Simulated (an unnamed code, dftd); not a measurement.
Reaction: C2H5N (SMILES C1CN1) → C2H4N (SMILES [CH]1CN1, doublet) + H (doublet) (the C-H bond breaks)
Each species at its own B3LYP-D3(BJ)/def2-TZVP minimum (unnamed code).

Property: bond dissociation energy (electronic), in kcal/mol. UHF or UKS for unpaired electrons; spin-orbit terms are left out. Correlated methods leave the cores frozen. Rows without X2C or -DK are non-relativistic. CBS(X,Y): correlation extrapolated as X^-3, Hartree-Fock from the larger set. A bracket is a step between two methods taken in the basis named. The functionals are non-relativistic, so their misses hold any scalar relativity. Double hybrids freeze cores in their MP2 part. 'core' is core correlation in cc-pwCVTZ, 'X2C' scalar relativity in cc-pVTZ-DK, both at CCSD(T). For partners of very few electrons the exact lower level stands in for a higher one.

Compared with CCSD(T)/CBS(cc-pVTZ,cc-pVQZ) + [CCSDT(Q) - CCSD(T)]/cc-pVDZ + core + X2C (unnamed code): 112.4 kcal/mol.

Costs are rough ratios of core time, to one figure, on one kind of shared machine, summed over the single points of the molecules; atoms, geometries and frequencies are left out. The first row took roughly 10 core seconds; short runs hold start-up time.

```json
[
 {"level": "PBE-D4/def2-TZVPD", "program": "unnamed code + dftd4", "cost relative to the first row": "1", "difference (kcal/mol)": "-6.0"},
 {"level": "PBE0-D4/def2-TZVPD", "program": "unnamed code + dftd4", "cost relative to the first row": "1", "difference (kcal/mol)": "-4.8"},
 {"level": "r2SCANh/def2-TZVPD", "program": "unnamed code", "cost relative to the first row": "2", "difference (kcal/mol)": "-5.9"},
 {"level": "B2PLYP/def2-TZVPD", "program": "unnamed code", "cost relative to the first row": "2", "difference (kcal/mol)": "-3.3"},
 {"level": "B2GP-PLYP-D3(BJ)/def2-TZVPD", "program": "unnamed code + dftd3", "cost relative to the first row": "2", "difference (kcal/mol)": "-2.8"},
 {"level": "wB97X-V/def2-TZVPD", "program": "unnamed code", "cost relative to the first row": "3", "difference (kcal/mol)": "-1.7"},
 {"level": "CCSDT(Q)/cc-pVDZ", "program": "unnamed code", "cost relative to the first row": "100", "difference (kcal/mol)": "-4.6"}
]
```

The dearest row costs roughly 100 times the first. Costs within a factor of two don't rank. The table holds for this case alone.
